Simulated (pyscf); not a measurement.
hydrogen fluoride (HF) + H₂N–Ge:–F [singlet] → F–Ge:–F [singlet] + ammonia (NH₃), a four-centre exchange (singlet surface; F–H, Ge–N broken, F–Ge, H–N formed). Optimised with ωB97X-D3(BJ)/def2-SVP in PySCF. Correlated levels are frozen-core, on RHF or UHF. ΔMP2 is the change of the MP2 total energy from the triple- to the quadruple-zeta basis. Energies in kJ/mol from the separated reactants.

Small-basis levels: PySCF, no dispersion term, spherical d functions. 

Problem. Quick HF/STO-3G single points give ΔE‡ = -14.5 kJ/mol and ΔE = -15.0 kJ/mol. What does CCSD(T)/def2-TZVPP + ΔMP2(QZVPP) give, and how far is the quick result from it?

Solution. CCSD(T)/def2-TZVPP + ΔMP2(QZVPP) gives ΔE‡ = -6.9 kJ/mol and ΔE = -47.0 kJ/mol. HF/STO-3G lies 7.6 kJ/mol under it in the barrier and 32.0 kJ/mol over it in the reaction energy, so on this step it does not hold to within 12.6 kJ/mol. CCSD(T)/def2-TZVPP + ΔMP2(QZVPP) has limits of its own. On the reactant side the descent ends in a complex, 31.5 kJ/mol under the separated species and 15.4 kJ/mol under the saddle at ωB97X-D3(BJ)/def2-TZVP. On the product side the descent ends in an adduct with a Ge–N contact (not fully relaxed), 93.5 kJ/mol under the separated species and 131.6 kJ/mol under the saddle at ωB97X-D3(BJ)/def2-TZVP. At CCSD(T) the saddle lies under the separated reactants, which points to a path from their complex (located at ωB97X-D3(BJ) alone). What is counted as broken (Ge–N) persists as a longer contact in the product adduct; parting that adduct is a step of its own. At ωB97X-D3(BJ)/def2-TZVP the barrier from the zero used here is -16.2 kJ/mol. This is the saddle that the search found; another between the same sides may lie lower. The CCSD(T) − MP2 part came from the unnamed code, without density fitting, on the same reference. The frozen core leaves the outer d or s,p core shells of the metals and heavy elements correlated in the MP2 and CC values, and def2-TZVPP describes them poorly, which can shift differences by a few kcal/mol. In the def2 sets elements up to Kr have no core potential.
